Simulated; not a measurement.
Input file:

```yaml
crystal:
  periodic: [false, false, false]
  atoms:
    - {symbol: In, position_ang: [0.027585, -0.246678, -0.001635]}
    - {symbol: O, position_ang: [-0.137289, 0.901341, -1.699763]}
    - {symbol: O, position_ang: [-0.060669, 0.868917, 1.711499]}
basis:
  gaussian: {orbitals: def2-SVP}
magnetization: {spin_polarized: false, initial_magnetization: 3}
correlation: {method: ccsd, electrons: outside_noble_gas}
scf: {lower_state_search: light}
```

```sh
$ dft run in.yaml --threads 1 --pin off --events-out ev --progress --plain --max-ram 2393MiB
```

Task: Roughly how long does this take on 1 thread of Arm Neoverse V1, shared host, and how much host memory?

Result: 23 s wall and 0.15 GiB.

```
591 factors; integrals over basis functions are off by at most 2.4e-4 eV
mean field evaluation 1: about -9208.5631 eV, gradient 2.6e1 eV
mean field evaluation 2: about -9208.6248 eV, gradient 2.6e1 eV
mean field evaluation 4: about -9208.0301 eV, gradient 3.4e1 eV
mean field evaluation 8: about -9212.3245 eV, gradient 1.0e1 eV
mean field evaluation 16: about -9216.3057 eV, gradient 3.7e-2 eV
mean field evaluation 32: about -9216.3832 eV, gradient 8.0e-2 eV
mean field evaluation 64: about -9216.3058 eV, gradient 1.5e-4 eV
mean field evaluation 96: about -9216.1913 eV, gradient 2.1e-1 eV
mean field evaluation 128: about -9216.3612 eV, gradient 2.1e-1 eV
mean field evaluation 160: about -9216.3821 eV, gradient 4.0e-1 eV
...
mean field evaluation 1312: about -9210.0926 eV, gradient 2.3e1 eV
mean field evaluation 1344: about -9213.1175 eV, gradient 5.2e0 eV
mean field -9216.38527139 eV, -338.6959116332 hartree, gradient 2.8e-6 eV, S^2 3.750000; 17 other end points of the search recorded, 0 dependent functions left out
mean field evaluation 1376: about -9216.6656 eV, gradient 4.1e-4 eV
mean field evaluation 1408: about -9216.6570 eV, gradient 3.7e0 eV
mean field evaluation 1440: about -9213.3571 eV, gradient 3.4e0 eV
mean field evaluation 1472: about -9216.5941 eV, gradient 1.5e0 eV
mean field evaluation 1504: about -9209.0579 eV, gradient 1.3e1 eV
mean field evaluation 1536: about -9216.7360 eV, gradient 2.5e-1 eV
mean field evaluation 1568: about -9216.7367 eV, gradient 5.1e-2 eV
determinant -9216.38527139 eV, -338.6959116332 hartree, with singles and doubles -9226.06079244 eV, -339.0514804736 hartree
determinant -9216.30575843 eV, -338.6929895858 hartree, with singles and doubles -9226.00155920 eV, -339.0493036921 hartree
determinant -9216.30396657 eV, -338.6929237363 hartree, with singles and doubles -9225.99965272 eV, -339.0492336302 hartree
determinant -9216.18215894 eV, -338.6884473884 hartree, with singles and doubles -9225.85279824 eV, -339.0438368275 hartree
determinant -9213.11479506 eV, -338.5757238450 hartree, with singles and doubles -9222.58546270 eV, -338.9237644611 hartree
determinant -9216.38527139 eV, -338.6959116332 hartree, with singles and doubles -9226.06664907 eV, -339.0516957007 hartree
determinant -9216.30575843 eV, -338.6929895858 hartree, with singles and doubles -9226.00941515 eV, -339.0495923929 hartree
determinant -9216.30396657 eV, -338.6929237363 hartree, with singles and doubles -9226.00742823 eV, -339.0495193750 hartree
determinant -9216.18215894 eV, -338.6884473884 hartree, with singles and doubles -9225.85867444 eV, -339.0440527742 hartree
11 core orbitals not correlated, not the lowest: weight in the atoms' cores, before any rotation towards them, 0.573 or more for the frozen orbitals, at most 0.416 for the correlated occupied ones
reference -9216.38527139 eV, -338.6959116332 hartree; 9, 6 occupied and 34, 37 virtual orbitals, 591 factors
second order -8.79882960 eV of doubles, -0.17912361 eV of singles
cycle   1  -9.68137716 eV  change    5.2e-7 eV  update   3.7e-6
Total energy: -9226.06664854 eV, -339.0516956814 hartree
```
